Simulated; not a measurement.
C2H2O2S, SMILES OC1=C(O)S1, a ladder of methods at one geometry

Computed with the Python package of the program (0.2.0).

The script reads `c2h2o2s.xyz`:
```text
7

O    -1.41530    0.30420    0.81850
C    -0.45870    0.99340    0.14430
C     0.69190    0.43520   -0.13010
O     1.12420   -0.82970    0.25040
S    -0.12080    0.82780   -1.55560
H    -1.12590   -0.53040    0.99500
H     1.36570   -1.26860   -0.56820
```

Script `methods_c2h2o2s.py`:
```python
"""C2H2O2S at several levels of theory."""

from pathlib import Path
import argparse

import dft as az
import numpy as np

parser = argparse.ArgumentParser(description="C2H2O2S at several levels of theory.")
parser.add_argument("--basis-set", required=True, help="Gaussian basis set")
args = parser.parse_args()

system = az.Crystal.molecule_from_extxyz("c2h2o2s.xyz")

calculation = system.calculation().basis(gaussian=args.basis_set)

print("functional    E (Ha)        dipole (D)   HOMO (eV)  LUMO (eV)")
for name in ["lc_wpbe", "r2scan", "pbe", "blyp"]:
    summary = calculation.functional(name).forces().orbitals().run(threads=1, runs_dir="runs").report
    lines = Path(summary["orbitals_path"]).read_text().splitlines()
    field_of = lambda key: [line.split("=")[1].strip() for line in lines if line.startswith(key)]
    orbitals = [(27.211386 * float(e), s, float(n)) for e, s, n in zip(field_of("Ene="), field_of("Spin="), field_of("Occup="))]
    homo = max(e for e, _, n in orbitals if n > 0.5)
    lumo = min(e for e, _, n in orbitals if n < 0.5)
    dipole = 4.803205 * np.linalg.norm(summary["charge_distribution"]["dipole_moment_e_ang"])
    print(f"{name:10s} {summary['free_energy_ev'] / 27.211386246:14.6f} {dipole:9.3f} {homo:11.3f} {lumo:10.3f}")
```

`python methods_c2h2o2s.py --basis-set cc-pVDZ` gives:
```text
functional    E (Ha)        dipole (D)   HOMO (eV)  LUMO (eV)
lc_wpbe       -625.634293     2.839      -8.491     -0.202
r2scan        -625.763134     2.912      -4.883     -3.388
pbe           -625.492379     2.815      -4.643     -3.284
blyp          -625.849636     2.742      -4.486     -3.108
```

Reading the output:
- The settings weren't tested for convergence.
- The geometry is a force-field or estimated start, not a minimum of this method, and the basis set is short of its limit. A lower total doesn't mark the better method: functionals have no common bound, and MP2 and coupled cluster aren't variational.
- Levels such as HOMO and LUMO are orbital energies: with these approximate functionals they aren't the ionisation energy and electron affinity, and their gap isn't the fundamental gap.
- It ran for 17 s on 1 thread of Arm Neoverse V1, with other jobs on the host, peak memory 0.21 GiB.
